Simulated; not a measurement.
Input (wB97X-V/def2-TZVPD):

Input:
```yaml
crystal:
  periodic: [false, false, false]
  atoms:
    - {symbol: O, position_ang: [0.10099332, 1.41619481, -0.12530546]}
    - {symbol: C, position_ang: [0.01300559, 0.17658011, 0.33465754]}
    - {symbol: H, position_ang: [0.00807600, 0.08873082, 1.47459969]}
    - {symbol: C, position_ang: [-1.30474202, -0.54356908, -0.09708198]}
    - {symbol: C, position_ang: [1.21402198, -0.72345292, -0.10005249]}
    - {symbol: H, position_ang: [-1.34154249, -0.59203777, -1.19230692]}
    - {symbol: H, position_ang: [1.24099077, -0.77647585, -1.19535263]}
    - {symbol: H, position_ang: [-2.15658108, 0.05414601, 0.23939424]}
    - {symbol: H, position_ang: [2.14294415, -0.25291535, 0.23432359]}
    - {symbol: H, position_ang: [-1.40344546, -1.56235804, 0.30983993]}
    - {symbol: H, position_ang: [1.16789825, -1.74599699, 0.30680741]}
basis:
  gaussian:
    orbitals: def2-TZVPD
hamiltonian:
  xc: {name: wB97X-V}
total_charge: -1
output: {forces: true}
```

End of the output:

```
the calculation of the forces begins
reference -5272.49784859 eV, -193.7607221081 hartree; 17, 17 occupied and 197, 197 virtual orbitals, 1063 factors
Total energy: -5272.49784859 eV, -193.7607221081 hartree
Atom 0 at     0.100993     1.416195    -0.125305 Å, force     0.029896     0.420452    -0.111274 eV/Å
Atom 1 at     0.013006     0.176580     0.334658 Å, force    -0.048867    -0.687601     0.203310 eV/Å
Atom 2 at     0.008076     0.088731     1.474600 Å, force     0.006326     0.090255    -0.101925 eV/Å
Atom 3 at    -1.304742    -0.543569    -0.097082 Å, force     0.133622     0.065338     0.023290 eV/Å
Atom 4 at     1.214022    -0.723453    -0.100052 Å, force    -0.122926     0.083660     0.023592 eV/Å
Atom 5 at    -1.341542    -0.592038    -1.192307 Å, force     0.007374    -0.003066    -0.069748 eV/Å
Atom 6 at     1.240991    -0.776476    -1.195353 Å, force    -0.007898    -0.001976    -0.069730 eV/Å
Atom 7 at    -2.156581     0.054146     0.239394 Å, force    -0.058681     0.048305     0.025808 eV/Å
Atom 8 at     2.142944    -0.252915     0.234324 Å, force     0.065010     0.039471     0.025662 eV/Å
Atom 9 at    -1.403445    -1.562358     0.309840 Å, force     0.031187    -0.029784     0.025468 eV/Å
Atom 10 at     1.167898    -1.745997     0.306807 Å, force    -0.035043    -0.025054     0.025546 eV/Å
Dipole moment:    -0.065856    -0.923627     0.090900 e Å
```
